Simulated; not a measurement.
Diatomic F2, closed-shell singlet (the spin of the measured ground state).

D_e counts from the fitted minimum to each atom's lowest state at the same level, without counterpoise. The singlet is restricted.

Frozen-core correlation. CBS(a, b) extrapolates the correlation energy as X⁻³ and adds the Hartree–Fock energy of set b.

The values were computed with an electronic-structure code.

```
level                                  bond energy D_e (eV)
-------------------------------------  --------------------
PBE/def2-TZVPP                                        2.306
r2SCAN/def2-TZVPP                                     1.692
B97M-V/def2-TZVPP                                     1.685
CCSD/aug-cc-pVTZ                                      1.277
CCSD/def2-TZVPP                                           ?
CCSD/aug-cc-pVQZ                                          ?
CCSD(T)/aug-cc-pVQZ                                   1.631
CCSD(T)/CBS(def2-TZVPP, def2-QZVPP)                   1.642
CCSD(T)/CBS(aug-cc-pVQZ, aug-cc-pV5Z)                 1.665
```

Problem. Some entries are withheld; supply them.

Solution. 
- CCSD/def2-TZVPP, bond energy D_e (eV): 1.218
- CCSD/aug-cc-pVQZ, bond energy D_e (eV): 1.318

Doubts at one or more of the structures used: a restricted determinant that unrestricted orbitals would lower (CCSD/aug-cc-pVTZ, CCSD/def2-TZVPP, CCSD/aug-cc-pVQZ, CCSD(T)/aug-cc-pVQZ, CCSD(T)/CBS(def2-TZVPP, def2-QZVPP), CCSD(T)/CBS(aug-cc-pVQZ, aug-cc-pV5Z)).
